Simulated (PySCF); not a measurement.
Gas-phase reaction: 4 CH3SiH2 + 4 CH3 → 4 CH3SiH3 + C4H8 (1-butene)

Energies from PySCF, thermal terms from the rigid-rotor harmonic-oscillator model, ideal gas at 1 bar. S°(298 K) at PBE0/def2-TZVP differs from the NASA 1993 table for C4H8 (1-butene) (-15 J/mol/K); whether the harmonic model or the table's entry is off was not settled. † marks an energy on the PBE0/def2-TZVP geometry and frequencies; other levels use their own. Open shells (unrestricted): CH3SiH2 (multiplicity 2), CH3 (multiplicity 2); the rest are closed-shell singlets. B3LYP is the form with VWN-RPA correlation. CH3SiH2: computed as isolated molecules; such fragments, hydroxides, amides, oligomers or adducts are transient or little studied in the gas. The harmonic model lacks anharmonicity and excited electronic states, which grow with temperature; levels with a mode under 35 cm⁻¹ are left out. Internal rotation in CH3SiH2, CH3SiH3, C4H8 (1-butene) is treated as a harmonic vibration of one conformer, which makes the entropy rough.

ΔH° and ΔS° at 298 K: B3LYP/def2-TZVP† -1181 kJ, -536 J/K; HF/def2-TZVP† -854 kJ, -536 J/K; M06-2X/def2-TZVP† -1235 kJ, -536 J/K; PBE/def2-SVP -1237 kJ, -539 J/K; PBE0/def2-QZVP† -1184 kJ, -536 J/K.

### Question
With the heat capacities included, give log10 K (1 bar) at 600, 800, 1400, 1800, 2000 K from B3LYP/def2-TZVP†, HF/def2-TZVP†, M06-2X/def2-TZVP†, PBE/def2-SVP, PBE0/def2-QZVP†.

### Answer
```csv
T (K),B3LYP/def2-TZVP†,HF/def2-TZVP†,M06-2X/def2-TZVP†,PBE/def2-SVP,PBE0/def2-QZVP†
600,74.4,45.9,79.1,79.1,74.6
800,48.5,27.2,52.1,52.0,48.7
1400,15.6,3.4,17.6,17.5,15.7
1800,6.0,-3.5,7.6,7.5,6.1
2000,2.7,-5.8,4.1,4.0,2.8
```
